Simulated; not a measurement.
Input file:

```yaml
crystal:
  periodic: [false, false, false]
  atoms:
    - {symbol: C, position_ang: [0.000000, -0.483473, 1.429863]}
    - {symbol: Na, position_ang: [0.000000, 0.225851, -0.820151]}
    - {symbol: H, position_ang: [0.000000, 0.609737, 1.668173]}
basis:
  gaussian: {orbitals: def2-mTZVP}
magnetization: {spin_polarized: false}
hamiltonian: {xc: {name: PBE}}
correlation: {method: ccsd_t, electrons: all}
scf: {lower_state_search: off}
output: {forces: true}
```

```sh
$ dft run in.yaml --threads 1 --pin off --events-out ev --progress --plain --max-ram 2393MiB
```

Log:

```
these checks for a lower state are left out or cut short: starts, cluster_reference, orbital_swaps, neighbouring_geometries, increment
370 factors; integrals over basis functions are off by at most 1.3e-3 eV
mean field evaluation 1: about -5453.3276 eV, gradient 4.1e1 eV
mean field evaluation 2: about -5453.3175 eV, gradient 4.1e1 eV
mean field evaluation 4: about -5457.1265 eV, gradient 1.3e1 eV
mean field evaluation 8: about -5457.5405 eV, gradient 1.1e1 eV
mean field evaluation 16: about -5459.3543 eV, gradient 1.3e-4 eV
mean field -5459.35430330 eV, -200.6275701630 hartree, gradient 5.3e-6 eV, S^2 0.000000; 0 other end points of the search recorded, 0 dependent functions left out; unrestricted orbitals would lower it
reference -5444.89672280 eV, -200.0962638795 hartree; 9, 9 occupied and 27, 27 virtual orbitals, 370 factors
second order -6.01901476 eV of doubles, -0.33688539 eV of singles
cycle   1  -6.35455124 eV  change   -1.2e-2 eV  update   1.1e-1
cycle   2  -6.53875757 eV  change   -1.8e-1 eV  update   6.6e-2
cycle   3  -6.67797415 eV  change   -1.4e-1 eV  update   2.1e-2
cycle   4  -6.69893785 eV  change   -2.1e-2 eV  update   1.1e-2
cycle   5  -6.70118404 eV  change   -2.2e-3 eV  update   6.6e-3
cycle   6  -6.70268558 eV  change   -1.5e-3 eV  update   4.1e-3
cycle   7  -6.70330363 eV  change   -6.2e-4 eV  update   2.4e-3
cycle   8  -6.70408078 eV  change   -7.8e-4 eV  update   1.4e-3
cycle   9  -6.70411480 eV  change   -3.4e-5 eV  update   7.6e-4
cycle  10  -6.70402899 eV  change    8.6e-5 eV  update   3.8e-4
cycle  11  -6.70423527 eV  change   -2.1e-4 eV  update   2.1e-4
cycle  12  -6.70417578 eV  change    5.9e-5 eV  update   7.8e-5
cycle  13  -6.70420188 eV  change   -2.6e-5 eV  update   4.8e-5
cycle  14  -6.70419554 eV  change    6.3e-6 eV  update   1.2e-5
cycle  15  -6.70419041 eV  change    5.1e-6 eV  update   5.9e-6
cycle  16  -6.70419018 eV  change    2.4e-7 eV  update   2.6e-6
cycle  17  -6.70419145 eV  change   -1.3e-6 eV  update   1.4e-6
cycle  18  -6.70419133 eV  change    1.2e-7 eV  update   7.7e-7
perturbative correction -0.22676125 eV, -0.0083333223 hartree
the calculation of the forces begins
Total energy: -5451.82767538 eV, -200.3509716889 hartree
Atom 0 at     0.000000    -0.483473     1.429863 Å, force    -0.000000    -0.259774     0.033894 eV/Å
Atom 1 at     0.000000     0.225851    -0.820151 Å, force    -0.000000    -0.050532    -0.585330 eV/Å
Atom 2 at     0.000000     0.609737     1.668173 Å, force     0.000000     0.310306     0.551436 eV/Å
Dipole moment:     0.000000     0.519705    -1.039748 e Å
Checks for a lower state left out: starts, cluster_reference, orbital_swaps, neighbouring_geometries, increment
```

Forces (eV/Å):
```
C    0.000 -0.260  0.034
Na   0.000 -0.051 -0.585
H    0.000  0.310  0.551
```

Ran on 1 thread of Arm Neoverse N1, shared host: 4.1 s wall, 0.1 GiB peak host memory.
